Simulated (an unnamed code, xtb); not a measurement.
## C4H8Cl2: 8 structures ranked

8 gas-phase structures of C4H8Cl2, found in a search over its isomers (lower ones may exist). Each was relaxed with GFN2-xTB; where two conformers were screened, the lower at r2SCAN-D4/def2-SVP is listed:

A. `C[C@H](Cl)CCCl`, a singlet
B. `CC(C)C(Cl)Cl`, a singlet
C. `CC(C)(Cl)CCl`, a singlet
D. `C[C@H](Cl)[C@H](C)Cl`, a singlet
E. `C[C@H](Cl)[C@@H](C)Cl`, a singlet
F. `CC(CCl)CCl`, a singlet
G. `CC[C@H](Cl)CCl`, a singlet
H. `CCC(C)(Cl)Cl`, a singlet

Estimate their order in r2SCAN-D4/def2-SVP energy at these geometries, lowest first.

Calculated order at r2SCAN-D4/def2-SVP: C (0.0), D (2.3), E (3.6), H (7.3), G (14.7), A (15.1), F (17.1), B (21.5) kJ/mol. Less than 1 kcal/mol parts C and D; D and E; E and H; G and A; A and F, so the order within those pairs means little.

Energies above the lowest of each column, in kJ/mol; the last columns are at B3LYP-D3(BJ)/def2-SVP geometries and were run for some of them only (a dash: not run or not comparable):

```csv
structure,GFN2-xTB,HF/STO-3G,r2SCAN-D4/def2-SVP,B3LYP-D3(BJ)/def2-SVP,CCSD(T)/def2-SVP + ΔMP2/def2-TZVPP
C,0.0,1.1,0.0,0.0,0.0
D,5.6,2.1,2.3,0.8,4.0
E,4.5,1.6,3.6,2.0,5.0
H,0.5,13.8,7.3,7.6,–
G,19.7,9.2,14.7,–,–
A,15.0,0.0,15.1,–,–
F,19.9,5.5,17.1,–,–
B,16.4,23.4,21.5,–,–
```

Every level run on C puts it lowest or level with the lowest. Flexible structures stand in one conformer each, not always the lowest. Frequencies (B3LYP-D3(BJ)/def2-SVP) were run for C, D, E alone. ΔMP2 is the change of the MP2 energy from the smaller to the larger basis.

Over these structures GFN2-xTB departs from r2SCAN-D4/def2-SVP by 3.0 kJ/mol on average once a common shift is removed. The r2SCAN-D4/def2-SVP energy: about 3.3 s on a shared host (unnamed code).

Hardware used for the timed runs behind this: 2 threads of Arm Neoverse V1. The machines were shared, and the unnamed code was a development build.
